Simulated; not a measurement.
**Relaxing YGa**

These are results of DFT PBE, scalar-relativistic, plane waves, PAW, not measurements. Cutoff 420 eV, Γ-centred k mesh, Gaussian smearing, no spin polarisation in the final step.

YGa was placed on the zinc blende structure type (F-43m, No. 216), with Y in place of Zn, Ga in place of S, at a guessed volume.

```yaml
crystal:
  lattice:
    - [0.00000, 2.93042, 2.93042]
    - [2.93042, 0.00000, 2.93042]
    - [2.93042, 2.93042, 0.00000]
  atoms:
    - { symbol: Y, position: [0.00000, 0.00000, 0.00000] }
    - { symbol: Ga, position: [0.75000, 0.75000, 0.75000] }
```

Cell and atoms relax at zero pressure; the relaxation can't lower the symmetry of the start. After a coarse first stage the cell is made exact in the group found at 0.06 Å.

The zero of energy is the elements' standard structures at the same level; no fitted shifts are applied.

Question: What does it relax into?

Answer: It keeps F-43m (No. 216). The result has the zinc blende structure. Conventional cell: a = 6.568 Å. Y is coordinated by 4 Ga at 2.84 Å; Ga is coordinated by 4 Y at 2.84 Å.

```xyz
2
Lattice="0.0000 3.2841 3.2841 3.2841 0.0000 3.2841 3.2841 3.2841 0.0000" Properties=species:S:1:pos:R:3 pbc="T T T"
Y     0.0000    0.0000    0.0000
Ga    4.9261    4.9261    4.9261
```

Question: What are its volume, energy, density and gap?

Answer: The volume per atom is 35.42 Å³, the density is 3.72 g/cm³ and the energy over the elements is 0.49 eV/atom. The gap on the 14×14×14 mesh is 0 eV (a metal).

The final run used a 14×14×14 mesh on its 2-atom cell and 0.10 eV smearing. For metals, differences of a few meV/atom aren't resolved. Symmetry constrained the relaxation, so the result can be a saddle point.

Cost: 3 runs of about 0.81 core-minutes in all, on Arm Neoverse V1 (shared hosts).